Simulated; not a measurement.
**Molecular dynamics of CH8OSi**

Input file:

```yaml
crystal:
  periodic: [false, false, false]
  atoms:
    - { symbol: Si, position_ang: [-0.695437, 0.772714, -0.179655] }
    - { symbol: C, position_ang: [0.340136, -0.915147, 0.862065] }
    - { symbol: H, position_ang: [-1.757239, -0.137018, -0.735644] }
    - { symbol: H, position_ang: [-0.999841, 1.281124, 1.210434] }
    - { symbol: H, position_ang: [-0.881811, 2.057347, -0.983971] }
    - { symbol: H, position_ang: [0.883719, -0.363813, -0.419492] }
    - { symbol: O, position_ang: [0.992546, 0.530906, -1.117688] }
    - { symbol: H, position_ang: [-0.622191, -1.320191, 1.231964] }
    - { symbol: H, position_ang: [0.904438, -1.809968, 0.499349] }
    - { symbol: H, position_ang: [0.903884, -0.49843, 1.720974] }
    - { symbol: H, position_ang: [0.931592, 0.402378, -2.088535] }
basis:
  gaussian: { orbitals: def2-SVP }
hamiltonian:
  xc: revpbe
  dispersion: d4
md:
  timestep: 0.5
  n_steps: 200
  ensemble: nve
  temperature: 100.0
  initial_velocities: maxwell_boltzmann
  seed: 5325
```

Run as:

```bash
$ dft run input.yaml --threads 2 --pin off --max-ram 3072MiB --backend cpu --events-out ev --progress --plain --runs-dir out
```

It starts at the highest image of a converged band. Of that band: Neighbouring images differ by up to 2.3 eV, so the band resolves the path poorly. A vibrational analysis at the climbing image gives one clearly imaginary mode, 1080i cm⁻¹: a first-order saddle point.

Output, in part (step lines, the closing report, with atoms numbered from 0):

```
md step     0: t =     0.00 fs  T =   100.0 K  F+E_penalty+E_count = -11083.09482432 eV  E_kin = 0.116334 eV  conserved = -11082.97849032 eV  (26 SCF iters)
[... lines left out ...]
Total energy: -11084.38897173 eV, -407.3437814422 hartree
Atom 0 at    -1.269008     0.671468     0.498446 Å, force    -1.021845     2.614314    -0.509010 eV/Å
Atom 1 at    -0.213207    -0.547362     1.231548 Å, force     0.527387    -2.281376     1.433871 eV/Å
Atom 2 at    -0.463549     1.409989    -0.567114 Å, force    -0.399962    -0.162362    -0.061654 eV/Å
Atom 3 at    -2.434712    -0.108270     0.009211 Å, force    -0.403725     0.129331    -0.370594 eV/Å
Atom 4 at    -1.763107     1.761752     1.492110 Å, force     0.182309    -0.507377    -0.432394 eV/Å
Atom 5 at     2.506016     1.153578    -2.983936 Å, force    -0.001268     0.080159     0.004051 eV/Å
Atom 6 at     2.360686     0.275786    -2.587872 Å, force    -0.048454    -0.112654     0.041255 eV/Å
Atom 7 at    -0.674041    -0.916120     2.189615 Å, force     0.225721    -0.032337    -0.413189 eV/Å
Atom 8 at    -0.198497    -1.396499     0.513050 Å, force     0.171982    -0.087678     0.185674 eV/Å
Atom 9 at     0.809340    -0.268615     1.455038 Å, force     0.770283     0.318854     0.127916 eV/Å
Atom 10 at     2.440290     0.463411    -1.634054 Å, force    -0.002428     0.041127    -0.005926 eV/Å
Dipole moment:     0.165732     0.179014     0.237434 e Å
```

The steps, from the saved trajectory:

```
time (fs)  T (K)  potential energy less start (eV)  conserved less start (meV/atom)
      0.0    100                             0.000                             0.00
      3.0     67                             0.039                             0.04
      6.0     59                             0.048                             0.02
      9.0     50                             0.058                             0.03
     12.0     54                             0.054                             0.04
     15.0    113                            -0.015                             0.02
     18.0    183                            -0.096                             0.04
     21.0    298                            -0.230                             0.01
     24.0    423                            -0.375                             0.04
     27.0    592                            -0.572                             0.00
     30.0    742                            -0.746                             0.03
     33.0    914                            -0.946                             0.01
     36.0   1056                            -1.112                             0.01
     39.0   1187                            -1.264                             0.01
     42.0   1271                            -1.362                             0.01
     45.0   1311                            -1.409                             0.01
     48.0   1335                            -1.437                             0.00
     51.0   1311                            -1.408                             0.04
     54.0   1354                            -1.459                             0.00
     57.0   1396                            -1.507                             0.02
     60.0   1406                            -1.519                             0.01
     63.0   1402                            -1.515                             0.00
     66.0   1354                            -1.458                             0.02
     69.0   1286                            -1.380                             0.03
     72.0   1277                            -1.369                             0.01
     75.0   1276                            -1.368                             0.03
     78.0   1290                            -1.384                             0.03
     81.0   1350                            -1.454                            -0.02
     84.0   1344                            -1.446                             0.05
     87.0   1371                            -1.478                             0.00
     90.0   1348                            -1.452                             0.01
     93.0   1298                            -1.393                             0.03
     96.0   1251                            -1.339                             0.01
     99.0   1208                            -1.289                             0.03
```

The run went to its last step. The conserved energy stayed within 0.049 meV per atom of its start (net change 0.029 meV per atom), so the integration is sound. The system heated up, since it started high on the potential surface and ran downhill. A run of 0.1 ps of so small a system gives no equilibrium averages. The orbitals stay closed-shell, which can raise the energy where a bond breaks towards radicals; this wasn't checked here.

The step under study would form Si1–O7, C2–H6 and break Si1–C2, H6–O7. These pairs go: Si1–O7 1.95 → 4.78 Å, C2–H6 1.50 → 5.30 Å, Si1–C2 2.24 → 1.77 Å, H6–O7 1.14 → 0.97 Å. In the last frame they stand as before the step (other bonds may differ from the relaxed reactants and products). It ends as CH6Si + H2O. Pairs count as bonded within 1.25 times the sum of covalent radii (0.12 Å more for H–H).

Last frame:

```xyz
11
Properties=species:S:1:pos:R:3
Si -1.269 0.671 0.498
C -0.213 -0.547 1.232
H -0.464 1.410 -0.567
H -2.435 -0.108 0.009
H -1.763 1.762 1.492
H 2.506 1.154 -2.984
O 2.361 0.276 -2.588
H -0.674 -0.916 2.190
H -0.199 -1.397 0.513
H 0.809 -0.269 1.455
H 2.440 0.463 -1.634
```

The run took 2.6 min on 2 threads of Intel(R) Xeon(R) Platinum 8488C (Sapphire Rapids), with other jobs on the host, peak memory 0.13 GiB.
